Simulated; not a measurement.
# Molecular dynamics, step by step

CN₂OS (SMILES N#N.O=C=S), closed shell, PBE0-D4/def2-SVPD. Settings (timestep in fs, temperature in K; T counts 9 degrees of freedom):

```yaml
hamiltonian: {xc: pbe0, dispersion: d4}
md: {n_steps: 30, timestep: 0.25, temperature: 500, ensemble: nve, seed: 841, initial_velocities: maxwell_boltzmann}
```

Start (the SMILES describes the start alone):

N1  (0.011, 0.211, -2.869)
N2  (-0.171, 0.239, -1.796)
O3  (-1.065, 0.487, 1.552)
C4  (-0.064, -0.083, 1.554)
S5  (1.289, -0.855, 1.559)
(Å)

| step | time (fs) | potential energy less the start (meV) | kinetic energy (meV) | T (K) |
| --- | --- | --- | --- | --- |
| 0 | 0.00 | 0.0 | 193.9 | 500 |
| 2 | 0.50 | 3.7 | 190.2 | 490 |
| 4 | 1.00 | 8.4 | 185.5 | 478 |
| 6 | 1.50 | 14.1 | 179.8 | 464 |
| 8 | 2.00 | 20.8 | 173.1 | 446 |
| 10 | 2.50 | 28.6 | 165.3 | 426 |
| 12 | 3.00 | 37.6 | 156.3 | 403 |
| 14 | 3.50 | 47.6 | 146.3 | 377 |
| 16 | 4.00 | 58.4 | 135.5 | 349 |
| 18 | 4.50 | 69.7 | 124.2 | 320 |
| 20 | 5.00 | 80.9 | 113.0 | 292 |
| 22 | 5.50 | 91.5 | 102.4 | 264 |
| 24 | 6.00 | 101.0 | 92.9 | 240 |
| 26 | 6.50 | 109.0 | 84.9 | 219 |
| 28 | 7.00 | 115.2 | 78.8 | 203 |
| 30 | 7.50 | 119.4 | 74.5 | 192 |

Step 2, positions (Å) and forces (eV/Å):

| atom | x | y | z | Fx | Fy | Fz |
| --- | --- | --- | --- | --- | --- | --- |
| N1 | 0.010 | 0.212 | -2.868 | 0.229 | -0.033 | -1.372 |
| N2 | -0.171 | 0.239 | -1.795 | -0.225 | 0.029 | 1.396 |
| O3 | -1.063 | 0.484 | 1.550 | -0.500 | 0.320 | 0.006 |
| C4 | -0.059 | -0.080 | 1.554 | -0.155 | 0.028 | -0.031 |
| S5 | 1.287 | -0.854 | 1.559 | 0.650 | -0.344 | 0.001 |

Step 22, positions (Å) and forces (eV/Å):

```tsv
atom	x	y	z	Fx	Fy	Fz
N1	0.006	0.219	-2.867	-0.177	0.014	1.039
N2	-0.175	0.233	-1.778	0.184	-0.019	-1.018
O3	-1.049	0.456	1.526	-1.039	0.937	0.082
C4	-0.020	-0.050	1.561	-1.570	0.347	-0.185
S5	1.268	-0.852	1.560	2.602	-1.280	0.082
```

Step 26, positions (Å) and forces (eV/Å):

```
atom       x       y       z      Fx      Fy      Fz
  N1   0.005   0.220  -2.866  -0.222   0.014   1.314
  N2  -0.175   0.232  -1.775   0.229  -0.019  -1.293
  O3  -1.048   0.452   1.522  -1.192   1.069   0.090
  C4  -0.015  -0.043   1.562  -1.541   0.257  -0.207
  S5   1.266  -0.853   1.561   2.727  -1.322   0.096
```

Last step (30):

| atom | x (Å) | y (Å) | z (Å) |
| --- | --- | --- | --- |
| N1 | 0.0042 | 0.2219 | -2.8641 |
| N2 | -0.1756 | 0.2304 | -1.7729 |
| O3 | -1.0471 | 0.4482 | 1.5171 |
| C4 | -0.0114 | -0.0359 | 1.5627 |
| S5 | 1.2655 | -0.8538 | 1.5611 |

The run took about 29 s on 4 CPU threads of an Arm Neoverse V2 (shared host).
